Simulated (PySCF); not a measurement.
# CH2 (SMILES [CH2]) at UCCSD(T)/SBKJC (core potential)

What is the vertical triplet–singlet gap of CH2 at UCCSD(T)/SBKJC (core potential)? 

Program for the calculation: PySCF 2.14.0.

10 further runs of the same task are left out: 10 set aside as unsound or not needed.

**1. The structure to begin with**

CH2 has 3 atoms, charge 0, and is taken as a triplet. As SMILES, `[CH2]`. Geometry: relaxed at GFN2-xTB.

Bond lengths: C1–H2 1.062 Å, C1–H3 1.062 Å. Angles: H2–C1–H3 135.1°.

**2. The energy at UCCSD(T)/SBKJC (core potential)**

job.py reads:

```python
from pyscf import gto, scf, cc

mol = gto.M(
    atom='''
C      0.304643    -0.389643     0.128407
H      1.036382     1.382732     0.719683
H     -1.341025    -0.993089    -0.848090
''',
    basis='sbkjc',
    spin=2,
    ecp={'C': 'sbkjc'},
    verbose=4,
    max_memory=1860,
    unit='bohr',
)

mf = scf.UHF(mol)
mf.conv_tol = 1e-10
mf.kernel()
if not mf.converged:
    mf = mf.newton().run(mf.mo_coeff, mf.mo_occ)

mycc = cc.CCSD(mf)
mycc.kernel()
e_t = mycc.ccsd_t()
e_tot = mycc.e_tot + e_t
print('Final energy', e_tot)
```

Started as:

```
$ OMP_NUM_THREADS=1 python job.py
```

Output:

```text
PySCF version 2.14.0

[INPUT] num. atoms = 3
[INPUT] num. electrons = 6
[INPUT] charge = 0
[INPUT] spin (= nelec alpha-beta = 2S) = 2
[INPUT] symmetry False subgroup None
[INPUT] Mole.unit = bohr
[INPUT] Symbol           X                Y                Z      unit          X                Y                Z       unit  Magmom
[INPUT]  1 C      0.161210133066  -0.206190195995   0.067950058123 AA    0.304643000000  -0.389643000000   0.128407000000 Bohr   0.0
[INPUT]  2 H      0.548429736208   0.731710263210   0.380839842687 AA    1.036382000000   1.382732000000   0.719683000000 Bohr   0.0
[INPUT]  3 H     -0.709639869274  -0.525520067215  -0.448789900809 AA   -1.341025000000  -0.993089000000  -0.848090000000 Bohr   0.0

nuclear repulsion = 4.2566297636805
number of shells = 8
number of NR pGTOs = 22
number of NR cGTOs = 12
basis = sbkjc
ecp = {'C': 'sbkjc'}

[... 20 lines left out ...]
WARN: HOMO 0.0109675468544057 >= LUMO -0.0404544335003312
[... 42 lines left out ...]
converged SCF energy = -6.5286651287778  <S^2> = 2.0144948  2S+1 = 3.0096477
[... 11 lines left out ...]
Init t2, MP2 energy = -0.0447747292572232
[... 11 lines left out ...]
UCCSD converged
[... 2 lines left out ...]
Final energy -6.5881547864586905
```

Run time: 0.78 s. Hardware: 1 thread of Arm Neoverse V1, shared host; peak memory 0.12 GiB.

**3. The singlet at the same level**

input.py reads:

```python
from pyscf import gto, scf, cc

system = gto.Mole()
system.atom = '''
C      0.161210    -0.206190     0.067950
H      0.548430     0.731710     0.380840
H     -0.709640    -0.525520    -0.448790
'''
system.verbose = 3
system.ecp = {'C': 'sbkjc'}
system.charge = 0
system.basis = 'sbkjc'
system.max_memory = 1860
system.build()

calc0 = scf.RHF(system)
calc0.conv_tol = 1e-10
calc0.kernel()
if not calc0.converged:
    calc0 = calc0.newton().run(calc0.mo_coeff, calc0.mo_occ)

mycc = cc.CCSD(calc0)
mycc.kernel()
e_t = mycc.ccsd_t()
e_final = mycc.e_tot + e_t
print('E(%s) = %.9f' % ('CCSD(T)', e_final))
```

Started as:

```
$ OMP_NUM_THREADS=1 python input.py
```

Output:

```text
converged SCF energy = -6.45773844197689
E(CCSD) = -6.533628675502406  E_corr = -0.07589023352551871
CCSD(T) correction = -0.00156222954136705
E(CCSD(T)) = -6.535190905
```

Wall time 0.8 s (1 thread of Arm Neoverse V1, shared host); peak memory 0.12 GiB.

**4. Outcome**

Level: UCCSD(T)/SBKJC (core potential).

| quantity | value |
| --- | --- |
| triplet: total energy | -6.58815 Eh |
| triplet: dipole moment (Hartree–Fock density) | 0.78 D |
| triplet: HOMO energy (Hartree–Fock orbitals) (highest over α and β) | -10.98 eV |
| triplet: LUMO energy (Hartree–Fock orbitals) (lowest over α and β) | 3.24 eV |
| triplet: correlation energy | -59.5 mEh |
| triplet: (T) correction | -0.48 mEh |
| triplet: ⟨S²⟩ of the reference determinant | 2.014 |
| triplet: T1 diagnostic | 0.007 |
| singlet: total energy | -6.53519 Eh |
| singlet: dipole moment (Hartree–Fock density) | 2.33 D |
| singlet: HOMO energy (Hartree–Fock orbitals) | -9.16 eV |
| singlet: LUMO energy (Hartree–Fock orbitals) | 1.39 eV |
| singlet: HOMO–LUMO gap (Hartree–Fock orbitals) | 10.56 eV |
| singlet: correlation energy | -77.5 mEh |
| singlet: (T) correction | -1.56 mEh |
| singlet: T1 diagnostic | 0.007 |
| vertical energy of the singlet above the triplet | 1.441 eV |

What this shows: At this shape the singlet lies 1.44 eV (33 kcal/mol) above the triplet. The triples (triplet) make up 0.8 % of the correlation energy. Mulliken charges (singlet) of the mean-field density run from -0.30 on C1 to +0.15 on H2. The triples (singlet) make up 2.0 % of the correlation energy.
